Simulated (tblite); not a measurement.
Compound: C5H9S (doublet state).
Numbering: `[CH2:1][C@H:2]1[CH2:3][C@@H:4]([SH:5])[CH2:6]1` (hydrogens: H7, H8 on C1; H9 on C2; H10, H11 on C3; H12 on C4; H13 on S5; H14, H15 on C6)

A start from a force field or distance geometry was refined with GFN2-xTB geometry optimisation, gas phase (tblite). Values at the start:

| coordinate | start |
| --- | --- |
| C1–C2 | 1.455 Å |
| C1–H7 | 1.090 Å |
| C2–C3 | 1.555 Å |
| C2–H9 | 1.108 Å |
| C3–C4 | 1.535 Å |
| C3–H10 | 1.098 Å |
| C3–H11 | 1.094 Å |
| C4–S5 | 1.810 Å |
| C4–H12 | 1.110 Å |
| S5–H13 | 1.336 Å |
| C1–C2–C3 | 116.5° |
| C2–C3–C4 | 87.4° |
| C3–C2–C6 | 86.6° |
| C3–C4–S5 | 113.5° |
| C3–C4–C6 | 87.4° |
| S5–C4–C6 | 113.3° |
| C1–C2–C3–C4 | 143° |
| C1–C2–C6–C4 | -143° |
| C2–C3–C4–S5 | -140° |
| C3–C4–C6–C2 | 25° |

Problem. How do these coordinates change at the GFN2-xTB level?

Solution. 
| coordinate | GFN2-xTB (Å or °) | change |
| --- | --- | --- |
| C4–H12 | 1.090 | -0.020 |
| C4–S5 | 1.829 | +0.019 |
| C2–H9 | 1.091 | -0.017 |
| C1–H7 | 1.074 | -0.016 |
| C3–H10 | 1.088 | -0.010 |
| C2–C3 | 1.563 | +0.008 |
| C3–C4 | 1.529 | -0.006 |
| C3–H11 | 1.088 | -0.006 |
| S5–H13 | 1.331 | -0.005 |
| C1–C2 | 1.454 | -0.001 |
| C3–C4–S5 | 116.8 | +3.3 |
| C3–C4–C6 | 89.7 | +2.3 |
| C2–C3–C4 | 89.5 | +2.1 |
| S5–C4–C6 | 114.8 | +1.5 |
| C1–C2–C3 | 117.3 | +0.8 |
| C3–C2–C6 | 87.3 | +0.7 |
| C3–C4–C6–C2 | 15 | -10 |
| C1–C2–C6–C4 | -134 | +9 |
| C1–C2–C3–C4 | 134 | -9 |
| C2–C3–C4–S5 | -133 | +7 |

The energy falls by 0.166 eV over 71 L-BFGS steps, the largest force on an atom goes from 1.14 to 0.007 eV/Å, and the atoms move by 0.162 Å rms after alignment. Among the bonds, C4–S5, C4–C6 and C4–H12 change most and about equally (-0.020 to +0.019 Å). Bonds longer at the end by more than 0.005 Å: 3 of 15; shorter: 10. Among the dihedrals that turn most is H12–C4–C6–C2, from -89° to -101°. Rotational constants go from 7725, 1582, 1512 to 7071, 1589, 1539 MHz.

Its GFN2-xTB frequencies are all real (lowest 68 cm⁻¹).

One conformer stands for the species.

These are computed values.

Wall times with 15 atoms in the input: GFN2-xTB geometry optimisation, 0.36 s; GFN2-xTB harmonic vibrations run, 0.37 s. They ran on one thread of Arm Neoverse V1. Each time covers all that its run computed. The hosts were shared, so the times are rough.
